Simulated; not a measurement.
System: anti-La2O3-type Mg₃Sb₂. Method: PBE (plane waves, PAW).

Numerical settings: plane-wave cutoff 520 eV, 12×12×6 k mesh (along the axes of the cell as run), Fermi–Dirac smearing 0.01 eV, scalar-relativistic PAW data made under PBE.

Cell (measured lattice):

```cif
data_Mg3Sb2
_chemical_formula_sum 'Mg3 Sb2'
_space_group_name_H-M_alt 'P 1'
_space_group_IT_number 1
_cell_length_a 4.56187
_cell_length_b 4.56187
_cell_length_c 7.22944
_cell_angle_alpha 90.000
_cell_angle_beta 90.000
_cell_angle_gamma 120.000
loop_
_space_group_symop_operation_xyz
  'x, y, z'
loop_
_atom_site_label
_atom_site_type_symbol
_atom_site_fract_x
_atom_site_fract_y
_atom_site_fract_z
_atom_site_occupancy
Mg1 Mg 0.00000 0.00000 0.00000 1
Mg2 Mg 0.33333 0.66667 0.63244 1
Mg3 Mg 0.66667 0.33333 0.36756 1
Sb1 Sb 0.33333 0.66667 0.22491 1
Sb2 Sb 0.66667 0.33333 0.77509 1
```

### Question
What does this level give for the band gap and smallest direct gap on the k points sampled?

### Answer

band gap: 0.12 eV
smallest direct gap on the k points sampled: 1.13 eV

Note: cell and atoms aren't relaxed at this level (largest force component 0.02 eV/Å, pressure 0.9 GPa).

Spin–orbit coupling is not included; it can close the smallest gap of 0.12 eV.

Static lattice: no zero-point or thermal effects.
